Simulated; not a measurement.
CF⁺, triplet: stretch scan

Starting geometry (PBE0/def2-TZVP stationary point for this spin):

```xyz
2

C     0.0000    0.0000    0.0000
F     0.0000    0.0000    1.2067
```

From there F2 moves along the line of the two atoms named below, all else staying in place; atoms are numbered as listed. Energies are in eV, counted from the starting geometry at the same level.

Basis 6-31G. Correlated methods freeze the noble-gas cores. R marks a restricted (for open shells ROHF) determinant, U an unrestricted one.

Coupled cluster chose its determinant by a search with trial CCSD, here up to 0.25 eV above the lowest Hartree–Fock solution of its kind. The determinant at some points fills πx and πy unequally, so it is a mixture of Σ and Δ, which weighs on every level built on one determinant. A value is left out where its run failed or describes another state than the reference as far as symmetry and spin tell, or, spin-broken singlets apart, can't be checked. So is one whose determinant fills its π shells in a way that full CI's occupations don't show. The reference follows the lowest state, whose symmetry changes from Π to Σ⁺ or Δ between 1.684 and 1.884.

Full CI is exact within this basis and frozen core; it isn't the basis-set limit. The frozen core follows each run's orbitals, which can shift R against U totals by a few meV.

```
distance C1-F2 (Å)  full CI  unpaired electrons (full CI)  error UHF  error UCCSD  error BCCD(T)  error UCCSDT  error UCCSDT(Q)  error UCCSDTQ
             0.972    5.386                          2.02     -0.615       -0.079         -0.013        -0.002            0.004          0.001
             1.077    1.679                          2.02     -0.329       -0.048         -0.008        -0.001            0.003          0.001
             1.207    0.000                          2.03      0.000        0.000          0.000         0.000            0.000          0.000
             1.316   -0.209                          2.05      0.247        0.043          0.012         0.003           -0.005         -0.001
             1.471    0.243                          2.07      0.397        0.061          0.040         0.007           -0.014         -0.001
             1.684    1.037                          2.10          –       -0.019          0.044         0.004           -0.006          0.000
             1.884    0.882                          2.38     -0.721       -0.029          0.046         0.021            0.012         0.001*
             2.246    0.886                          2.37     -0.881       -0.094          0.008         0.010            0.014         0.001*
             2.631    1.045                          2.37     -0.977       -0.125         -0.010         0.002            0.010         0.001*
             3.254    1.223                          2.38     -1.041       -0.140         -0.018        -0.003            0.006         0.001*
             4.073    1.294                          2.38     -1.057       -0.143         -0.020        -0.004            0.005              –
```

An asterisk marks runs whose energy the program itself flagged as in doubt.

Unpaired electrons are Σ n²(2−n)² over natural occupations. Errors are those of relative energies. In total energy the starting point itself misses full CI by: UHF 4.694, UCCSD 0.168, BCCD(T) 0.027, UCCSDT 0.006, UCCSDT(Q) -0.005, UCCSDTQ -0.001 eV.

Spread of the error over the points with a reference, to 4.073 Å (largest less smallest): UCCSDTQ 0.002 (10 of 11 points), UCCSDT 0.025, UCCSDT(Q) 0.028, BCCD(T) 0.066, UCCSD 0.203, UHF 1.454 (10 of 11 points) eV.

Run times: 265 timed runs behind this (inputs of 2 atoms; 3 unconverged or failed) lasted 0.09 s to 8.5 min of wall time each (median 2 s), on one thread of Arm Neoverse V1. Among them: PBE0/6-31G (11 runs), 0.3 to 5.5 s each; CCSD(T)/6-31G (22 runs), 0.33 to 2.9 s each; BCCD(T)/6-31G (11 runs), 0.45 to 1.7 s each; PBE/6-31G (11 runs), 0.39 to 16 s each; CCSDT(Q)/6-31G (21 runs), 2.9 to 12 s each; CCSDTQ/6-31G (20 runs), 30 s to 4 min each. Launch command: `dft run in.yaml --threads 1 --pin off --events-out ev --progress --plain --max-ram 2393MiB`. The times give a sense of scale, and aren't a controlled comparison. The hosts were shared, so the times are rough. The program was a development build.
